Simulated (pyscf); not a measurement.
H₃C–CH₂–SiH₃ (SMILES CC[SiH3]) + H• (SMILES [H]) -> H₃C–CH₂–SiH₂• (SMILES CC[SiH2]) + H₂ (SMILES [H][H]), a hydrogen abstraction (doublet surface; H–Si broken, H–H formed). Single points on ωB97X-D3(BJ)/def2-SVP structures (PySCF, gas phase). Energies in eV from the separated reactants.

GFN2-xTB: tblite. Open shells carry an added spin-polarisation term, which standard GFN2-xTB lacks; it lowers the free H atom strongly, so reaction energies differ from those of the standard method.

### Question
Quick spin-polarised GFN2-xTB single points give ΔE‡ = 0.26 eV and ΔE = +0.38 eV. What does ωB97M-D3(BJ)/def2-TZVP give, and how far is the quick result from it?

### Answer
ωB97M-D3(BJ)/def2-TZVP gives ΔE‡ = 0.20 eV and ΔE = -0.46 eV. Spin-polarised GFN2-xTB lies 0.06 eV over it in the barrier and 0.84 eV over it in the reaction energy, so on this step it does not hold to within 0.13 eV. At GFN2-xTB this geometry lies under one side, so its ΔE‡ may be no barrier of that level. ωB97M-D3(BJ)/def2-TZVP has limits of its own. H₃C–CH₂–SiH₃ lies 0.56 eV over its isomer H₃C–SiH₂–CH₃ (electronic energy, ωB97M-D3(BJ)/def2-TZVP). H₃C–CH₂–SiH₂• lies 0.51 eV over its isomer H₃C–SiH•–CH₃ (electronic energy, ωB97M-D3(BJ)/def2-TZVP). One saddle was located; it need not be the lowest between these sides. The angle at the transferred H is 175°.
